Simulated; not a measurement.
The input, for the program:

```yaml
crystal:
  periodic: [false, false, false]
  atoms:
    - {symbol: Ga, position_ang: [0.000000, 0.000000, 0.000000]}
    - {symbol: As, position_ang: [0.000000, 0.000000, 2.171900]}
basis:
  gaussian: {orbitals: cc-pVTZ}
total_charge: 1
magnetization: {spin_polarized: true, initial_magnetization: 1}
hamiltonian: {xc: {name: r2SCAN}}
```

```sh
$ dft run in.yaml --threads 1 --pin off --events-out ev --progress --plain --max-ram 2816MiB --backend cpu
```

Roughly how long does this take on 1 thread of AMD EPYC 7R13, shared host, and how much host memory?

29 s wall and 0.29 GiB.

```
734 factors; their error is unknown
mean field evaluation 1: about -113203.9413 eV, gradient 2.9e1 eV
mean field evaluation 2: about -113153.0144 eV, gradient 7.6e1 eV
mean field evaluation 4: about -113206.8249 eV, gradient 1.4e1 eV
mean field evaluation 8: about -113210.7110 eV, gradient 6.6e0 eV
mean field evaluation 16: about -113211.1741 eV, gradient 6.1e-5 eV
mean field evaluation 32: about -113211.0651 eV, gradient 3.4e-2 eV
mean field evaluation 64: about -113210.7019 eV, gradient 8.6e-1 eV
mean field -113211.17411058 eV, -4160.4339112740 hartree, gradient 2.4e-6 eV, S^2 1.769616; 7 other end points of the search recorded, 0 dependent functions left out
reference -113211.17412514 eV, -4160.4339118088 hartree; 32, 31 occupied and 54, 55 virtual orbitals, 734 factors
Total energy: -113211.17412514 eV, -4160.4339118088 hartree
```
